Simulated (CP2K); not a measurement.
# SiH2O (SMILES O[SiH]) at SOS-MP2/ccGRB-D (density fitting, core potential, minimax 0, ngrids 4, quadrature points 8)

What is the energy difference between two shapes of SiH2O at SOS-MP2/ccGRB-D (density fitting, core potential, minimax 0, ngrids 4, quadrature points 8)? 

Program for the calculation: CP2K 2026.2.

3 further runs of the same task are left out: 3 set aside as unsound or not needed.

## 1. The molecule

SiH2O: 4 atoms, total charge 0, spin state singlet. SMILES: `O[SiH]`. Geometry: relaxed at GFN2-xTB.

Bond lengths: O1–Si2 1.649 Å, O1–H3 0.952 Å, Si2–H4 1.481 Å. Angles: O1–Si2–H4 92.1°, Si2–O1–H3 123.5°.

## 2. The energy at SOS-MP2/ccGRB-D (density fitting, core potential, minimax 0, ngrids 4, quadrature points 8)

gas.inp

```
&global
   project gas
   run_type ENERGY
   print_level MEDIUM
&end global
&force_eval
   method QUICKSTEP
   &dft
      basis_set_file_name BASIS_ccGRB_UZH
      potential_file_name POTENTIAL_UZH
      auto_basis RI_AUX LARGE
      sort_basis EXP
      ! Quickstep
      &qs
         method GAPW
         eps_default 1.0E-10
      &end qs
      ! real-space grids
      &mgrid
         cutoff 320
         rel_cutoff 50
         ngrids 4
      &end mgrid
      &poisson
         periodic NONE
         poisson_solver MULTIPOLE
      &end poisson
      &scf
         scf_guess ATOMIC
         eps_scf 1.0E-07
         max_scf 100
         added_mos 3
         &diagonalization
            algorithm STANDARD
         &end diagonalization
         &mixing
            method DIRECT_P_MIXING
            alpha 0.4
         &end mixing
      &end scf
      &xc
         &xc_functional NONE
         &end xc_functional
         &hf
            fraction 1
            &screening
               eps_schwarz 1.0E-09
            &end screening
            &memory
               max_memory 1050
            &end memory
         &end hf
         ! correlation from orbitals
         &wf_correlation
            &ri_sos_mp2
               quadrature_points 8
            &end ri_sos_mp2
            scale_s 1.3
            memory 900
            &integrals
               eri_method OS
            &end integrals
            &low_scaling
            &end low_scaling
         &end wf_correlation
      &end xc
      &print
         &moments
            periodic F
            reference COM
            max_moment 1
         &end moments
         &mo ON
            energies T
            occupation_numbers T
            ndigits 6
            &each
               qs_scf 0
            &end each
            add_last NUMERIC
         &end mo
         &hirshfeld OFF
         &end hirshfeld
      &end print
   &end dft
   ! structure
   &subsys
      ! box in angstrom
      &cell
         abc 8.7 9.1 8.7
         periodic NONE
      &end cell
      &coord
         UNIT bohr
         O      0.1573008    -1.2930829     0.4393046
         Si     0.4033809     1.7593161    -0.1425420
         H      1.2925160    -2.1967310     1.5019354
         H     -1.8531977     1.7304978    -1.7986980
      &end coord
      &topology
         &center_coordinates
         &end center_coordinates
      &end topology
      &kind O
         basis_set ccGRB-D-q6
         potential GTH-PBE0-q6
      &end kind
      &kind Si
         basis_set ccGRB-D-q4
         potential GTH-PBE0-q4
      &end kind
      &kind H
         basis_set ccGRB-D-q1
         potential GTH-PBE0-q1
      &end kind
   &end subsys
&end force_eval
```

Run with:

```bash
$ OMP_NUM_THREADS=1 cp2k.psmp -i gas.inp -o gas.out
```

Standard output:

```text
CP2K| version string:                                       CP2K version 2026.2
[...]
 GLOBAL| Method name                                                        CP2K
[...]
 GLOBAL| Run type                                                         ENERGY
[...]
 DFT| Spin restricted Kohn-Sham (RKS) calculation                            RKS
 DFT| Multiplicity                                                             1
[...]
 DFT| Charge                                                                   0
[...]
 QS| Method:                                                                GAPW
[...]
 QS| Density cutoff [a.u.]:                                                160.0
[...]
 QS| Relative density cutoff [a.u.]:                                        25.0
[...]
                             - Atoms:                                          4
[...]
                             - Spherical basis functions:                     36
[...]
 Number of electrons:                                                         12
[...]
     1 P_Mix/Diag. 0.40E+00    0.4     0.66241187       -20.3742390605 -2.04E+01
[...]
    16 DIIS/Diag.  0.14E-06    0.2     0.00000007       -20.6465374061 -1.17E-13
  *** SCF run converged in    16 steps ***
[...]
  Overlap energy of the core charge distribution:               0.00000007353913
  Self energy of the core charge distribution:                -54.09746561766389
  Core Hamiltonian energy:                                     15.00955029593723
  Hartree energy:                                              26.32904142018006
  Exchange-correlation energy:                                  0.00000000000000
  Hartree-Fock Exchange energy:                                -4.98506072003484
[...]
                     Mulliken Population Analysis
 #  Atom  Element  Kind  Atomic population                           Net charge
       1     O        1          6.355306                             -0.355306
       2     Si       2          3.707361                              0.292639
       3     H        3          0.816247                              0.183753
       4     H        3          1.121086                             -0.121086
 # Total charge                             12.000000                  0.000000
[...]
  Dipole moment [Debye]
    X=  0.5752109E+00 Y= -0.4020762E+00 Z=  0.5204251E+00  Total=      0.8737135
[...]
 ENERGY| Total FORCE_EVAL ( QS ) energy [hartree]            -20.909073487241582
[...]
```

Wall time 4.5 s (1 thread of AMD EPYC 9R45 (Zen 5), shared host); peak memory 0.52 GiB.

## 3. The distorted shape

job.inp

```
&FORCE_EVAL
 METHOD Quickstep
 &DFT
  BASIS_SET_FILE_NAME BASIS_ccGRB_UZH
  POTENTIAL_FILE_NAME POTENTIAL_UZH
  AUTO_BASIS RI_AUX LARGE
  SORT_BASIS EXP
  CHARGE 0
  MULTIPLICITY 1
  &QS
   METHOD GAPW
   EPS_DEFAULT 1.0E-10
  &END
  &MGRID
   CUTOFF 320
   REL_CUTOFF 50
   NGRIDS 4
  &END
  &POISSON
   PERIODIC NONE
   POISSON_SOLVER MULTIPOLE
  &END
  &SCF
   SCF_GUESS ATOMIC
   EPS_SCF 1.0E-07
   MAX_SCF 100
   ADDED_MOS 3
   &DIAGONALIZATION
    ALGORITHM STANDARD
   &END
   &MIXING
    METHOD DIRECT_P_MIXING
    ALPHA 0.4
   &END
  &END
  &XC
   &XC_FUNCTIONAL NONE
   &END
   &HF
    FRACTION 1
    &SCREENING
     EPS_SCHWARZ 1.0E-09
     SCREEN_ON_INITIAL_P F
    &END
    &INTERACTION_POTENTIAL
     POTENTIAL_TYPE COULOMB
    &END
    &MEMORY
     MAX_MEMORY 1050
    &END
   &END
   &WF_CORRELATION
    &RI_SOS_MP2
     QUADRATURE_POINTS 8
    &END
    SCALE_S 1.3
    MEMORY 900
    &INTEGRALS
     ERI_METHOD OS
    &END
    &LOW_SCALING
    &END
   &END
  &END
  &PRINT
   &MOMENTS
    PERIODIC F
    REFERENCE COM
    MAX_MOMENT 1
   &END
   &MO ON
    ENERGIES T
    OCCUPATION_NUMBERS T
    NDIGITS 6
    &EACH
     QS_SCF 0
    &END
    ADD_LAST NUMERIC
   &END
   &HIRSHFELD OFF
   &END
  &END
 &END
 &SUBSYS
  &CELL
   ABC [angstrom] 8.7 9.1 8.7
   PERIODIC NONE
  &END
  &COORD
   UNIT bohr
   O      0.1290702    -1.3386820     0.4488043
   Si     0.3723705     1.7771117    -0.2308867
   H      1.2585633    -2.1558940     1.5264074
   H     -1.8637745     1.8169131    -1.7473882
  &END
  &TOPOLOGY
   &CENTER_COORDINATES
   &END
  &END
  &KIND O
   BASIS_SET ccGRB-D-q6
   POTENTIAL GTH-PBE0-q6
  &END
  &KIND Si
   BASIS_SET ccGRB-D-q4
   POTENTIAL GTH-PBE0-q4
  &END
  &KIND H
   BASIS_SET ccGRB-D-q1
   POTENTIAL GTH-PBE0-q1
  &END
 &END
&END
&GLOBAL
 PROJECT job
 RUN_TYPE ENERGY
 PRINT_LEVEL MEDIUM
&END
```

Run with:

```bash
$ OMP_NUM_THREADS=1 cp2k.psmp job.inp > job.out
```

Standard output:

```text
CP2K| version string:                                       CP2K version 2026.2
[...]
 GLOBAL| Method name                                                        CP2K
[...]
 GLOBAL| Run type                                                         ENERGY
[...]
 DFT| Spin restricted Kohn-Sham (RKS) calculation                            RKS
 DFT| Multiplicity                                                             1
[...]
 DFT| Charge                                                                   0
[...]
 QS| Method:                                                                GAPW
[...]
 QS| Density cutoff [a.u.]:                                                160.0
[...]
 QS| Relative density cutoff [a.u.]:                                        25.0
[...]
                             - Atoms:                                          4
[...]
                             - Spherical basis functions:                     36
[...]
 Number of electrons:                                                         12
[...]
     1 P_Mix/Diag. 0.40E+00    0.4     0.65780702       -20.3617633898 -2.04E+01
[...]
    18 DIIS/Diag.  0.73E-07    0.1     0.00000005       -20.6431188949 -9.24E-14
  *** SCF run converged in    18 steps ***
[...]
  Overlap energy of the core charge distribution:               0.00000015253852
  Self energy of the core charge distribution:                -54.09746561766389
  Core Hamiltonian energy:                                     15.01366038141142
  Hartree energy:                                              26.33786075466397
  Exchange-correlation energy:                                  0.00000000000000
  Hartree-Fock Exchange energy:                                -4.99172539789801
[...]
                     Mulliken Population Analysis
 #  Atom  Element  Kind  Atomic population                           Net charge
       1     O        1          6.383499                             -0.383499
       2     Si       2          3.684665                              0.315335
       3     H        3          0.821260                              0.178740
       4     H        3          1.110575                             -0.110575
 # Total charge                             12.000000                  0.000000
[...]
  Dipole moment [Debye]
    X=  0.3730916E+00 Y= -0.9869261E-01 Z=  0.3537167E+00  Total=      0.5235008
[...]
 ENERGY| Total FORCE_EVAL ( QS ) energy [hartree]            -20.905944681165998
[...]
```

Wall time 4.8 s (1 thread of AMD EPYC 9R45 (Zen 5), shared host); peak memory 0.52 GiB.

## 4. Outcome

Level: SOS-MP2/ccGRB-D (density fitting, core potential, minimax 0, ngrids 4, quadrature points 8).

| quantity | value |
| --- | --- |
| first shape: total energy | -20.90907 Eh |
| first shape: dipole moment (of the density that the program reports) | 0.87 D |
| first shape: HOMO energy (Hartree–Fock orbitals) | -8.89 eV |
| first shape: LUMO energy (Hartree–Fock orbitals) | 1.15 eV |
| first shape: HOMO–LUMO gap (Hartree–Fock orbitals) | 10.04 eV |
| first shape: correlation energy | -262.5 mEh |
| distorted shape: total energy | -20.90594 Eh |
| distorted shape: dipole moment (of the density that the program reports) | 0.52 D |
| distorted shape: HOMO energy (Hartree–Fock orbitals) | -8.94 eV |
| distorted shape: LUMO energy (Hartree–Fock orbitals) | 1.04 eV |
| distorted shape: HOMO–LUMO gap (Hartree–Fock orbitals) | 9.99 eV |
| distorted shape: correlation energy | -262.8 mEh |
| energy change with the atoms displaced | 0.085 eV |

What this shows: With the atoms displaced the energy rises by 0.09 eV (8.2 kJ/mol). The first shape isn't relaxed at this level, so the change isn't measured from a minimum.
